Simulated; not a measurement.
System: C₂H₅O, charge 0, doublet. C2H5O (SMILES C[CH]O, doublet).
B3LYP-D3(BJ)/def2-TZVP minimum from the program:
```xyz
8

C      1.1812    -0.3678     0.0185
C     -0.0012     0.5180    -0.0569
O     -1.2056    -0.1247     0.1002
H     -1.9253     0.5046    -0.0138
H     -0.0012     1.4082    -0.6784
H      2.0981     0.2220    -0.0068
H      1.1724    -0.9524     0.9427
H      1.2203    -1.0859    -0.8147
```
Charge 0, spin multiplicity 2.

Atomisation energy term by term, kcal/mol (programs: the program). UHF or UKS for unpaired electrons; spin-orbit terms are left out. Correlated methods leave the cores frozen. Rows without X2C or -DK are non-relativistic. CBS(X,Y): correlation extrapolated as X^-3, Hartree-Fock from the larger set. A bracket is a step between two methods taken in the basis named. 'core' is core correlation in cc-pwCVTZ, 'X2C' scalar relativity in cc-pVTZ-DK, both at CCSD(T). For partners of very few electrons the exact lower level stands in for a higher one.

```tsv
term	basis	kcal/mol
Hartree-Fock	cc-pVQZ	518.48
CCSD correlation	CBS(cc-pVTZ,cc-pVQZ)	178.36
(T)	CBS(cc-pVTZ,cc-pVQZ)	10.28
CCSDT(Q) - CCSD(T)	cc-pVDZ	0.57
core correlation	cc-pwCVTZ	2.56
scalar relativity	X2C, cc-pVTZ-DK	-0.64
minus zero-point energy	B3LYP-D3(BJ)/def2-TZVP, harmonic	-41.24
sum: D0		668.4
```
